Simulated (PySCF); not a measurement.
dimethylether (C₂H₆O), singlet, geometry from GFN2-xTB. Base run: TPSS/3-21G run with PySCF.

The PySCF input:
```python
from pyscf import gto, scf, dft

mol = gto.Mole()
mol.atom = '''
    C     0.000999    1.168731   -0.198484
    O    -0.016288    0.002183    0.581813
    C     0.009862   -1.170187   -0.189459
    H    -0.021618    2.008493    0.492846
    H     0.909599    1.224719   -0.811800
    H    -0.872295    1.217775   -0.861658
    H    -0.006410   -2.004736    0.508331
    H    -0.863015   -1.230964   -0.852209
    H     0.918878   -1.224019   -0.802352
'''
mol.basis = '3-21g'
mol.charge = 0
mol.spin = 0
mol.verbose = 4
mol.build()

mf = dft.RKS(mol)
mf.xc = 'tpss'
mf.kernel()
mf.analyze()
```

Variants of this job, named by their change:

```
change                                                            ΔE vs base (eV)  <S^2>  SCF cycles        outcome
----------------------------------------------------------------  ---------------  -----  ----------  -------------
base                                                                         0.00  0.000           8      converged
charge = 0; multiplicity = 3                                                 7.79  2.002          10      converged
charge = 1; multiplicity = 2; reference = restricted open-shell              9.40  0.750           9      converged
charge = 1; multiplicity = 4                                                19.42  3.753          11      converged
reference = unrestricted                                                     0.00  0.000           9      converged
charge = 0; multiplicity = 5; reference = restricted open-shell                 -      -          15  not converged
charge = 0; multiplicity = 3; reference = restricted open-shell              7.81  2.000           9      converged
charge = 1; multiplicity = 2                                                 9.38  0.753          10      converged
charge = 0; multiplicity = 5                                                18.89  6.004          12      converged
charge = -1; multiplicity = 2                                                5.30  0.751          12      converged
charge = 2; multiplicity = 1                                                  [?]  0.000          10      converged
charge = 1; multiplicity = 4; reference = restricted open-shell               [?]  3.750          14      converged
charge = -1; multiplicity = 2; reference = restricted open-shell             5.31  0.750          12      converged
```

Problem. Some entries are withheld; supply them.

Solution. 
- charge = 2; multiplicity = 1, ΔE vs base (eV): 28.61
- charge = 1; multiplicity = 4; reference = restricted open-shell, ΔE vs base (eV): 19.46

Open shells are given as the SCF converged; they aren't shown to be the lowest states, and a large step between rows can be another state.

All states are at the same geometry, so the differences are vertical. Another spin state of an ion may lie lower. Anions depend strongly on diffuse functions, and one that lies above the neutral species isn't bound at this level. A row whose <S^2> is well above S(S+1) is a mixture of spin states.
